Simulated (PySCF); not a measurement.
For zinc-blende AlN (metastable phase), Hartree–Fock in PySCF (GTH pseudopotentials, Gaussian basis) gives:

```
Item                                  Result
------------------------------  ------------
equilibrium lattice constant a       4.360 Å
bulk modulus B0                      232 GPa
cohesive energy                 3.99 eV/atom
```

Question: What does CCSD(T) (PySCF, GTH pseudopotentials, Gaussian basis) give for the same quantities?

Answer: 
- lattice constant a: 4.383 Å (higher by 0.5 %, which is not resolved: each lattice constant is uncertain by at least 0.02 Å)
- bulk modulus: 207 GPa (falls by 11 %)
- cohesive energy: 5.98 eV/atom (rises by 1.99 eV/atom)

Changes are worked out from the printed values.

Unless a cell is named, each level is at its own relaxed cell (Hartree–Fock 10.36, CCSD(T) 10.53 Å³/atom).
